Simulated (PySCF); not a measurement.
Isomers of C4H12Si, mass 88.071 u with the commonest isotopes. Method used: PBE0-D3(BJ)/def2-SVP geometry optimisation, gas phase (PySCF). One conformer each, none proved a minimum here; rigid rotors.

Problem. Order these by radius of gyration √(Σ m r²/M), smallest first.
A. Si(tBu)H3, `CC(C)(C)[SiH3]`
B. SiHMe2Et (`[H][Si](C)(C)CC`)
C. `[CH3:1][CH2:2][CH2:3][SiH2:4][CH3:5]` with C1–C2–C3–Si4 179°, C2–C3–Si4–C5 -61°
D. `C[Si](C)(C)C`

Solution. A (1.643 Å), D (1.672 Å), B (1.800 Å), C (1.985 Å).

Problem. Order these by out-of-plane moment Σ m c² = (Ia + Ib − Ic)/2, largest first.
A. `[CH3:1][CH2:2][CH2:3][SiH2:4][CH3:5]` with C1–C2–C3–Si4 179°, C2–C3–Si4–C5 -61°
B. Si(tBu)H3 (`[H][Si]([H])([H])C(C)(C)C`)
C. SiHMe2Et (`CC[SiH](C)C`)
D. `C[Si](C)(C)C`

Solution. D (81.95 u·Å²), B (58.46 u·Å²), C (16.47 u·Å²), A (15.02 u·Å²).

Problem. Order these by rotational constant A, smallest first.
A. `C[SiH](CC)C` (SiHMe2Et)
B. `[CH3:1][CH2:2][CH2:3][SiH2:4][CH3:5]` with C1–C2–C3–Si4 179°, C2–C3–Si4–C5 -61°
C. Si(tBu)H3, `[H][Si]([H])([H])C(C)(C)C`
D. `C[Si](C)(C)C`

Solution. D (3082 MHz), C (4321 MHz), A (5094 MHz), B (7955 MHz).

| SMILES | point group | Ia (u·Å²) | Ib (u·Å²) | Ic (u·Å²) | κ | μa (D) | μb (D) | μc (D) |
| --- | --- | --- | --- | --- | --- | --- | --- | --- |
| CCC[SiH2]C | C1 | 63.53 | 298.62 | 332.11 | -0.95 | 0.45 | 0.61 | 0.28 |
| [H][Si]([H])([H])C(C)(C)C | near C3v | 116.95 | 179.26 | 179.28 | -1.00 | 0.82 | 0.00 | 0.00 |
| C[Si](C)(C)C | Td | 163.99 | 164.13 | 164.22 | – | 0.00 | 0.00 | 0.00 |
| [H][Si](C)(C)CC | C1 | 99.21 | 202.67 | 268.93 | -0.62 | 0.05 | 0.04 | 0.62 |

Run times: 4 timed runs behind this (PBE0-D3(BJ)/def2-SVP geometry optimisation; inputs of 17 atoms) needed 30 to 37 s of wall time each, on one thread of various Arm Neoverse and Intel Xeon processors. The hosts were shared with other jobs, which can slow a run.
